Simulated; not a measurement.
Debugging a relaxed scan of one distance of CH2N2, SMILES N=C=N (Python API).

`ch2n2.py`:
```python
"""Relaxed scan of one distance in CH2N2."""

import warnings

import dft
import numpy as np

GEOMETRY = """
N    -1.09930   -0.14400    0.24040
C    -0.01140   -0.00910   -0.00430
N     1.09970    0.08820   -0.24930
H    -1.61310    0.39050   -0.50210
H     1.67400   -0.39930    0.47390
"""

warnings.simplefilter("ignore", dft.DeckWarning)

ch2n2 = dft.Crystal.molecule()
for line in GEOMETRY.strip().splitlines():
    symbol, *xyz = line.split()
    ch2n2 = ch2n2.atom(symbol, [float(v) for v in xyz])

model = (
    ch2n2
    .basis(gaussian="def2-SVP")
    .functional("hf")
)
symbols = [site.symbol for site in ch2n2.cartesian_sites]
pairs = [(0, 1), (0, 3), (1, 2), (2, 4)]
print("held (A)   E (eV)        ", "  ".join(f"{symbols[i]}{i}-{symbols[j]}{j}" for i, j in pairs))
for length in [0.96, 1.04, 1.13, 1.25, 1.41]:
    report = model.relax(constraints=[dft.DistanceConstraint((2, 4), at=length)], force_tolerance=0.02, max_steps=60).run(threads=1, backend="cpu").report
    xyz = np.array(report["positions_ang"])
    print(f"{length:6.2f} {report['free_energy_ev']:14.5f}  ", "  ".join(f"{np.linalg.norm(xyz[i] - xyz[j]):.3f}" for i, j in pairs))
```

```console
$ python ch2n2.py
Traceback (most recent call last):
  File "ch2n2.py", line 25, in <module>
    .basis(gaussian="def2-SVP")
     ^^^^^
AttributeError: 'Crystal' object has no attribute 'basis'
```

Why does it end like this?

The fault: settings are called on the crystal, without .calculation(). The correction:

```diff
--- before
+++ after
@@ -23,3 +23,3 @@
 model = (
-    ch2n2
+    ch2n2.calculation()
     .basis(gaussian="def2-SVP")
```

With that change:

```console
$ python ch2n2.py
held (A)   E (eV)         N0-C1  N0-H3  C1-N2  N2-H4
  0.96    -4021.39843   1.207  1.003  1.205  0.960
  1.04    -4021.41757   1.207  1.003  1.208  1.040
  1.13    -4021.14240   1.207  1.003  1.211  1.130
  1.25    -4020.52550   1.207  1.004  1.215  1.250
  1.41    -4019.54953   1.208  1.004  1.218  1.410
```

Reading the output:
- Total energies depend on the basis set; only differences at equal settings carry meaning.
- The energies are electronic: no zero-point or thermal terms, and the basis set is short of its limit.
- The script silences the warnings on its input, which a real study should read.
- Wall time of the script: 28 s on 1 thread of Arm Neoverse V1 (shared host), peak memory 0.17 GiB.

(Lines on the test bed's own set-up are left out of the output.)
